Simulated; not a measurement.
Reaction (formal exchange of groups at a C–O bond): `C#COCC` + `C[SiH3]` → `CCC[SiH3]` + `C#CO`

Computed with an electronic-structure code on PBE0-D4/def2-TZVP structures; ΔE is electronic, products minus reactants. CCSD(T)/CBS adds triple-zeta CCSD(T) − MP2 to the extrapolated MP2 energy (def2 sets, frozen cores). This one scheme is used for every species. DFT in def2-TZVPP. HSE06 is defined as in plane-wave codes. Each species was taken in one conformer, which may not be the lowest.

```tsv
level	ΔE (kJ/mol)
revPBE-D4	-15.5
HSE06-D4	-15.7
CAM-B3LYP-D4	-7.8
HSE06	-13.5
CCSD/def2-SVP	-15.1
CCSD/def2-TZVPP	-14.6
HF/def2-QZVPP	-1.5
HF/CBS(def2)	-1.5
```

What does CCSD(T)/CBS give? (Estimate.)

The calculation gave: -16.7 kJ/mol. The listed levels differ from it by 1.2, 1.0, 8.9, 3.2, 1.6, 2.1, 15.2, 15.2 kJ/mol.

Largest T1 diagnostic among the species: 0.013.

From BLYP to BHLYP (50 % exact exchange), in def2-TZVPP and without D4, ΔE moves by −4.2 kJ/mol. The D4 term adds −4.3 kJ/mol with B3LYP and −2.3 kJ/mol with PBE0; it sums over pairs of atoms, weighted by their polarisabilities, and B3LYP, whose exchange is more repulsive, gets the larger term.

CCSD(T)/CBS has its own doubt, a few kJ/mol and more with outer-core shells, so smaller differences from it don't rank the levels.

B3LYP here is the variant with VWN-RPA as its local correlation; programs differ in this.

Wall times of runs on species here (5 to 14 atoms): revPBE-D4/def2-TZVPP single point (4 runs), 0.4 to 2.3 s each; CAM-B3LYP-D4/def2-TZVPP single point (4 runs), 0.55 to 3.7 s each; MP2/def2-QZVPP single point (2 runs), 32 to 33 s each; CCSD(T)/def2-TZVPP single point (4 runs), 2.7 s to 3 min each. They ran on 4 threads of Arm Neoverse V1 or Arm Neoverse V2. The hosts were shared, so the times are rough. The program was a development build.
